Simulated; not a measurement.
## One arrangement of a pair

The pair of C₂H₄ (SMILES C=C, atoms 1–6) and CH₃Cl (SMILES CCl, atoms 7–11), both closed shells, in one local arrangement (a lower one may exist), relaxed at PBE0-D4/def2-TZVP:

```json
{"atom": "C1", "x (Å)": "0.5519", "y (Å)": "0.3338", "z (Å)": "-1.9538"}
{"atom": "C2", "x (Å)": "-0.4852", "y (Å)": "-0.3610", "z (Å)": "-1.5133"}
{"atom": "H3", "x (Å)": "1.5170", "y (Å)": "-0.1308", "z (Å)": "-2.1261"}
{"atom": "H4", "x (Å)": "0.4780", "y (Å)": "1.3951", "z (Å)": "-2.1662"}
{"atom": "H5", "x (Å)": "-1.4508", "y (Å)": "0.1010", "z (Å)": "-1.3394"}
{"atom": "H6", "x (Å)": "-0.4139", "y (Å)": "-1.4217", "z (Å)": "-1.2991"}
{"atom": "C7", "x (Å)": "0.0828", "y (Å)": "0.1014", "z (Å)": "2.0881"}
{"atom": "Cl8", "x (Å)": "-1.3733", "y (Å)": "-0.9079", "z (Å)": "1.9856"}
{"atom": "H9", "x (Å)": "0.4220", "y (Å)": "0.3130", "z (Å)": "1.0764"}
{"atom": "H10", "x (Å)": "0.8433", "y (Å)": "-0.4454", "z (Å)": "2.6407"}
{"atom": "H11", "x (Å)": "-0.1718", "y (Å)": "1.0224", "z (Å)": "2.6073"}
```

Program: an electronic-structure code. Basis: def2-TZVPPD, with def2-QZVPPD for the basis limit. Cores are frozen in the correlated methods. B3LYP uses VWN-RPA correlation. Extrapolation: Hartree–Fock as exp(−7.88 √X), correlation as X^−2.97. Interaction energies count from these two fragments, frozen as in the pair, with the counterpoise correction; negative means bound.

Problem. What is the interaction energy by CCSD(T) at an estimated basis limit (MP2 extrapolated from triple and quadruple zeta, plus CCSD(T) − MP2 in triple zeta)? (To be estimated.)

Solution. Computed: -1.65 kcal/mol. Hartree–Fock alone gives 0.40 kcal/mol at the basis limit, so without correlation the pair would not bind at this distance. It counts from the two fragments frozen as in the pair.

The same quantity by other methods in triple zeta, and each one's difference from that estimate:
```
   method  E_int (kcal/mol)  difference
   PBE-D4             -1.92       -0.27
revPBE-D4             -1.64        0.01
  BLYP-D4             -1.52        0.13
r2SCAN-D4             -1.64        0.01
   B97M-V             -1.66       -0.01
  PBE0-D4             -1.83       -0.18
 B3LYP-D4             -1.66       -0.01
 HSE06-D4             -1.82       -0.17
  wB97X-V             -1.67       -0.02
  wB97M-V             -1.65        0.00
   B2PLYP             -0.68        0.97
       HF              0.39        2.04
      MP2             -1.65        0.00
     CCSD             -1.12        0.53
  CCSD(T)             -1.41        0.24
```
Differences are method less estimate.

Problem. Which atoms make the shortest contact between the fragments?

Solution. C2 and H9, 2.83 Å apart.

Basis-set superposition shift (counterpoise-corrected less uncorrected): CCSD(T) 0.51; MP2 0.51; HF 0.07; PBE0-D4 0.07; wB97M-V 0.10 kcal/mol.

T1 diagnostic: at most 0.011.

For scale, one of the runs: CCSD(T)/def2-TZVPPD, 281 basis functions, launched by `dft run in.yaml --threads 4 --pin off --events-out ev --progress --plain --max-ram 9574MiB`. Hardware: 4 CPU threads of an AMD EPYC 7R43, shared host. Wall time 2.7 min; peak host memory 8 GiB.
